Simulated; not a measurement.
Input (SVWN5/def2-TZVP) for singlet methylene, run spin-restricted (the ground state of CH2 is the triplet, which is not computed here):

Input:
```yaml
crystal:
  periodic: [false, false, false]
  atoms:
    - {symbol: C, position_ang: [0.00728032, 0.00031015, 0.17491065]}
    - {symbol: H, position_ang: [-0.01040746, 0.86106198, -0.52673636]}
    - {symbol: H, position_ang: [-0.03327446, -0.86292291, -0.52272756]}
basis:
  gaussian:
    orbitals: def2-TZVP
hamiltonian:
  xc: {name: SVWN5}
relax: {f_tol: 0.003, max_steps: 100}
```

Output:

```
Functional definition: SVWN5
integrals: 0.00 GiB planned
268 factors; their error is unknown
mean field: 0.06 GiB planned
mean field evaluation 1: about -1051.9940 eV, gradient 2.8e1 eV
mean field evaluation 2: about -1050.5452 eV, gradient 3.5e1 eV
mean field evaluation 4: about -1054.1600 eV, gradient 3.1e-1 eV
mean field evaluation 8: about -1054.1464 eV, gradient 5.5e-3 eV
mean field evaluation 16: about -1049.6585 eV, gradient 1.5e1 eV
mean field -1054.14638875 eV, -38.7391652603 hartree, gradient 2.7e-6 eV, S^2 0.000000; 0 other end points of the search recorded, 0 dependent functions left out
the calculation of the forces begins
reference -1054.14641425 eV, -38.7391661974 hartree; 4, 4 occupied and 39, 39 virtual orbitals, 268 factors
relax step   1: F+E_penalty+E_count = -1054.14638875 eV  Δ(F+E_penalty+E_count) = +0.000e0 eV  max|allowed force component| = 5.467e-1 eV/Å  Δτ_max = 0.0000 Å  (28 SCF iters, accepted)
these checks for a lower state are left out or cut short: starts, cluster_reference, orbital_swaps, neighbouring_geometries, increment
integrals: 0.00 GiB planned
268 factors; their error is unknown
mean field: 0.06 GiB planned
mean field -1054.15174981 eV, -38.7393622758 hartree, gradient 1.2e-5 eV, S^2 0.000000; 0 other end points of the search recorded, 0 dependent functions left out
the calculation of the forces begins
reference -1054.15177543 eV, -38.7393632173 hartree; 4, 4 occupied and 39, 39 virtual orbitals, 268 factors
relax step   2: F+E_penalty+E_count = -1054.15174981 eV  Δ(F+E_penalty+E_count) = -5.361e-3 eV  max|allowed force component| = 2.199e-1 eV/Å  Δτ_max = 0.0064 Å  (28 SCF iters, accepted)
these checks for a lower state are left out or cut short: starts, cluster_reference, orbital_swaps, neighbouring_geometries, increment
integrals: 0.00 GiB planned
268 factors; their error is unknown
mean field: 0.06 GiB planned
mean field evaluation 32: about -1054.1527 eV, gradient 1.3e-5 eV
mean field -1054.15271943 eV, -38.7393979087 hartree, gradient 1.3e-5 eV, S^2 0.000000; 0 other end points of the search recorded, 0 dependent functions left out
the calculation of the forces begins
reference -1054.15274519 eV, -38.7393988553 hartree; 4, 4 occupied and 39, 39 virtual orbitals, 268 factors
relax step   3: F+E_penalty+E_count = -1054.15271943 eV  Δ(F+E_penalty+E_count) = -9.696e-4 eV  max|allowed force component| = 3.506e-3 eV/Å  Δτ_max = 0.0055 Å  (28 SCF iters, accepted)
these checks for a lower state are left out or cut short: starts, cluster_reference, orbital_swaps, neighbouring_geometries, increment
integrals: 0.00 GiB planned
268 factors; their error is unknown
mean field: 0.06 GiB planned
mean field -1054.15271986 eV, -38.7393979244 hartree, gradient 1.3e-5 eV, S^2 0.000000; 0 other end points of the search recorded, 0 dependent functions left out
the calculation of the forces begins
reference -1054.15274561 eV, -38.7393988709 hartree; 4, 4 occupied and 39, 39 virtual orbitals, 268 factors
relax step   4: F+E_penalty+E_count = -1054.15271986 eV  Δ(F+E_penalty+E_count) = -4.261e-7 eV  max|allowed force component| = 6.902e-5 eV/Å  Δτ_max = 0.0001 Å  (29 SCF iters, accepted)
integrals: 0.00 GiB planned
268 factors; their error is unknown
mean field: 0.06 GiB planned
mean field evaluation 64: about -1049.5914 eV, gradient 1.5e1 eV
mean field -1054.15271986 eV, -38.7393979244 hartree, gradient 1.3e-5 eV, S^2 0.000000; 1 other end points of the search recorded, 0 dependent functions left out
the calculation of the forces begins
reference -1054.15274561 eV, -38.7393988709 hartree; 4, 4 occupied and 39, 39 virtual orbitals, 268 factors
Total energy: -1054.15274561 eV, -38.7393988709 hartree
Atom 0 at     0.007728     0.000329     0.185669 Å, force     0.000002     0.000000     0.000050 eV/Å
Atom 1 at    -0.010547     0.867445    -0.532130 Å, force    -0.000002    -0.000069    -0.000025 eV/Å
Atom 2 at    -0.033583    -0.869326    -0.528092 Å, force    -0.000000     0.000069    -0.000025 eV/Å
Dipole moment:    -0.016745    -0.000713    -0.402307 e Å
```
